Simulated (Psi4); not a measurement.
# SiH2F2 (SMILES F[SiH2]F) at HF/6-311++G(2d,2p)

What is the vertical electron affinity of SiH2F2 at HF/6-311++G(2d,2p)? 

The calculation is run with Psi4 1.11.

**1. The system as given**

SiH2F2 has 5 atoms, charge 0, and is taken as a singlet. As SMILES, `F[SiH2]F`. The shape is that of a PBE0-D4/def2-TZVP optimisation.

Bond lengths: F1–Si2 1.586 Å, Si2–F3 1.586 Å, Si2–H4 1.474 Å, Si2–H5 1.474 Å. Angles: F1–Si2–F3 108.0°, F1–Si2–H4 108.5°, F1–Si2–H5 108.5°, F3–Si2–H4 108.5°, F3–Si2–H5 108.5°, H4–Si2–H5 114.6°.

**2. A single-point energy at HF/6-311++G(2d,2p)**

input.inp reads:

```
memory 1600 mb

molecule mol {
  0 1
  F     -1.079010     0.538200     0.980720
  Si    -0.005220    -0.000540    -0.054090
  F      1.247630    -0.520590     0.766910
  H     -0.590470    -1.138740    -0.786300
  H      0.427070     1.121680    -0.907250
  units angstrom
  symmetry c1
}

set basis 6-311++G(2d,2p)
set puream true
set scf_type pk

energy('scf')
```

Launch:

```console
$ psi4 input.inp input.out -n 1
```

input.out:

```text
[...]
  Running in c1 symmetry.
[...]
  Nuclear repulsion =  118.741930693433218
[...]
  Multiplicity = 1
[...]
  Nalpha       = 17
  Nbeta        = 17
[...]
    Number of basis functions: 109
[...]
   @RHF iter   1:  -489.11634750140854   -7.73733e-01   3.99774e-03 ADIIS/DIIS
[...]
   @RHF iter   7:  -489.18105136662524   -2.34437e-08   3.45298e-07 DIIS
[...]
    Orbital Energies [Eh]
    ---------------------
    Doubly Occupied:
       1A    -68.865381     2A    -26.306750     3A    -26.306741
       4A     -6.203256     5A     -4.312460     6A     -4.311308
       7A     -4.309973     8A     -1.618354     9A     -1.600239
      10A     -0.811199    11A     -0.729141    12A     -0.707829
      13A     -0.703841    14A     -0.671181    15A     -0.654137
      16A     -0.599110    17A     -0.502811
[...]
  @RHF Final Energy:  -489.18105136662524
   => Energetics <=
    Nuclear Repulsion Energy =            118.7419306934332184
    One-Electron Energy =                -917.4185287769266779
    Two-Electron Energy =                 309.4955467168682048
    Total Energy =                       -489.1810513666252405
[...]
 Multipole Moments:
 ------------------------------------------------------------------------------------
     Multipole            Electronic (a.u.)      Nuclear  (a.u.)        Total (a.u.)
 ------------------------------------------------------------------------------------
 L = 1.  Multiply by 2.5417464519 to convert [e a0] to [Debye]
 Dipole X            :          0.2441133           -0.3127915           -0.0686783
 Dipole Y            :          0.0255065           -0.0326621           -0.0071556
 Dipole Z            :          2.5302019           -3.2418887           -0.7116868
 Magnitude           :                                                    0.7150287
[...]
```

Wall time 1.9 s (1 thread of AMD EPYC 9R45 (Zen 5), shared host); peak memory 0.46 GiB.

**3. The doublet anion**

calc.dat reads:

```
memory 1.6 GB

molecule molecule1 {
  -1 2
  F     -1.079010     0.538200     0.980720
  Si    -0.005220    -0.000540    -0.054090
  F      1.247630    -0.520590     0.766910
  H     -0.590470    -1.138740    -0.786300
  H      0.427070     1.121680    -0.907250
  symmetry c1
}

set basis 6-311++G(2d,2p)
set reference uhf
set puream true
set scf_type pk
set maxiter 100

energy_value = energy("scf")
```

Launch:

```console
$ psi4 -n 1 calc.dat calc.out
```

calc.out:

```text
[...]
  Running in c1 symmetry.
[...]
  Nuclear repulsion =  118.741930693433218
[...]
  Multiplicity = 2
[...]
  Nalpha       = 18
  Nbeta        = 17
[...]
    Number of basis functions: 109
[...]
   @UHF iter   1:  -489.00420141577587   -6.61587e-01   4.35906e-03 DIIS/ADIIS
[...]
   @UHF iter  10:  -489.11843923429467   -1.03384e-07   5.42555e-07 DIIS
[...]
   @S^2 Observed:                7.506701976E-01
[...]
    Orbital Energies [Eh]
    ---------------------
    Alpha Occupied:
       1A    -68.703897     2A    -26.148828     3A    -26.148819
       4A     -6.041394     5A     -4.150931     6A     -4.149579
       7A     -4.148206     8A     -1.462433     9A     -1.444348
      10A     -0.653820    11A     -0.572905    12A     -0.552562
      13A     -0.546780    14A     -0.514244    15A     -0.499220
      16A     -0.440829    17A     -0.341683    18A      0.061473
    Alpha Virtual:
      19A      0.171076    20A      0.181885    21A      0.189314
      22A      0.215903    23A      0.226008    24A      0.289390
      25A      0.310634    26A      0.388303    27A      0.403192
[...]
  @UHF Final Energy:  -489.11843923429467
   => Energetics <=
    Nuclear Repulsion Energy =            118.7419306934332184
    One-Electron Energy =                -922.7624450757058412
    Two-Electron Energy =                 314.9020751479779392
    Total Energy =                       -489.1184392342946694
  UHF NO Occupations:
  HONO-2 :   16  A 1.9999613
  HONO-1 :   17  A 1.9997455
  HONO-0 :   18  A 1.0000000
  LUNO+0 :   19  A 0.0002545
  LUNO+1 :   20  A 0.0000387
[...]
 Multipole Moments:
 ------------------------------------------------------------------------------------
     Multipole            Electronic (a.u.)      Nuclear  (a.u.)        Total (a.u.)
 ------------------------------------------------------------------------------------
 L = 1.  Multiply by 2.5417464519 to convert [e a0] to [Debye]
 Dipole X            :          0.3988552           -0.3127915            0.0860637
 Dipole Y            :          0.0414854           -0.0326621            0.0088233
 Dipole Z            :          4.1307497           -3.2418887            0.8888611
 Magnitude           :                                                    0.8930615
[...]
```

Run time: 2.3 s. Hardware: 1 thread of AMD EPYC 9R45 (Zen 5), shared host; peak memory 0.46 GiB.

**4. What came out**

At HF/6-311++G(2d,2p):

| quantity | value |
| --- | --- |
| singlet SiH2F2: total energy | -489.18105 Eh |
| singlet SiH2F2: dipole moment | 1.82 D |
| singlet SiH2F2: HOMO energy | -13.68 eV |
| singlet SiH2F2: LUMO energy | 1.61 eV |
| singlet SiH2F2: HOMO–LUMO gap | 15.29 eV |
| doublet anion: total energy | -489.11844 Eh |
| doublet anion: HOMO energy (highest over α and β) | 1.67 eV |
| doublet anion: LUMO energy (lowest over α and β) | 4.66 eV |
| doublet anion: ⟨S²⟩ | 0.751 |
| vertical electron affinity (to the doublet anion) | -1.704 eV |

What this shows: The anion lies 1.70 eV (164 kJ/mol) above the neutral: the electron isn't bound at this level, and such a value depends on the basis. Hartree–Fock misses the correlation that binds many anions. The HOMO (doublet anion) lies at positive energy, 1.67 eV: the electron is unbound at this level or held by a compact basis; values depend on the basis.
